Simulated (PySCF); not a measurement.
The aim was a calculation of C2H6O, triplet, at the geometry of the source list (a higher spin typed on purpose: for a closed-shell molecule this is an excited state) with CCSD/6-31G run with PySCF.

PySCF was given this input:
```python
from pyscf import gto, scf, cc

mol = gto.M(
    atom='''
C    -0.869300    0.226800    0.204600
C     0.390900   -0.354800   -0.427200
O     1.555500    0.358500   -0.078500
H    -1.741900   -0.324600   -0.133500
H    -0.980100    1.270700   -0.076700
H    -0.816500    0.162100    1.290600
H     0.493600   -1.413800   -0.145600
H     0.333900   -0.291700   -1.516100
H     1.633800    0.366700    0.882300
''',
    basis='6-31g',
    charge=0,
    spin=2,
    verbose=4,
)

mf = scf.UHF(mol)
mf.max_cycle = 2
mf.kernel()

mycc = cc.CCSD(mf)
mycc.kernel()
print('E(CCSD) = %.10f' % mycc.e_tot)
mf.analyze()
```

Output, abridged:

```
pop of  0 C 3px       0.01013 | 0.00225
pop of  0 C 3py       0.00260 | 0.00149
pop of  0 C 3pz       0.00347 | 0.00165
pop of  1 C 1s        0.99999 | 0.99999
pop of  1 C 2s        0.53378 | 0.53175
pop of  1 C 3s        0.00253 | 0.00206
pop of  1 C 2px       0.49209 | 0.44244
pop of  1 C 2py       0.57767 | 0.47179
pop of  1 C 2pz       0.58585 | 0.57510
pop of  1 C 3px       0.01193 | 0.00483
pop of  1 C 3py       0.01094 | 0.00212
pop of  1 C 3pz       0.00860 | 0.00261
pop of  2 O 1s        0.99999 | 0.99999
pop of  2 O 2s        0.89927 | 0.81108
pop of  2 O 3s        0.01482 | 0.00180
pop of  2 O 2px       0.78384 | 0.60548
pop of  2 O 2py       0.90054 | 0.40584
pop of  2 O 2pz       0.81749 | 0.76017
pop of  2 O 3px       0.00257 | 0.00151
pop of  2 O 3py       0.00289 | 0.00069
pop of  2 O 3pz       0.00954 | 0.00206
pop of  3 H 1s        0.46666 | 0.41601
pop of  3 H 2s        0.01293 | 0.00427
pop of  4 H 1s        0.42486 | 0.39472
pop of  4 H 2s        0.01117 | 0.00472
pop of  5 H 1s        0.42830 | 0.41314
pop of  5 H 2s        0.02882 | 0.00435
pop of  6 H 1s        0.49449 | 0.30367
pop of  6 H 2s        0.03748 | 0.00482
pop of  7 H 1s        0.41990 | 0.40464
pop of  7 H 2s        0.01535 | 0.00544
pop of  8 H 1s        0.61585 | 0.30067
pop of  8 H 2s        0.11834 | 0.00755
In total            14.00000 | 12.00000
 ** Mulliken atomic charges   ( Nelec_alpha | Nelec_beta ) **
charge of  0C =     -0.38620  (     3.27153      3.11467 )
charge of  1C =     -0.25608  (     3.22338      3.03270 )
charge of  2O =     -0.01957  (     4.43095      3.58862 )
charge of  3H =      0.10013  (     0.47959      0.42028 )
charge of  4H =      0.16452  (     0.43603      0.39945 )
charge of  5H =      0.12538  (     0.45712      0.41749 )
charge of  6H =      0.15954  (     0.53197      0.30849 )
charge of  7H =      0.15468  (     0.43525      0.41007 )
charge of  8H =     -0.04240  (     0.73419      0.30822 )
Dipole moment(X, Y, Z, Debye): -0.93813, -0.16253, -1.13544
```

Task: Why isn't this the intended calculation, and what should change?

Result: max_cycle is too small for the SCF. The run doesn't converge: `SCF not converged.`. Mend: leave the default of 50.
```diff
 mf = scf.UHF(mol)
-mf.max_cycle = 2
 mf.kernel()
```
The mended run converges to -154.06778 Eh.
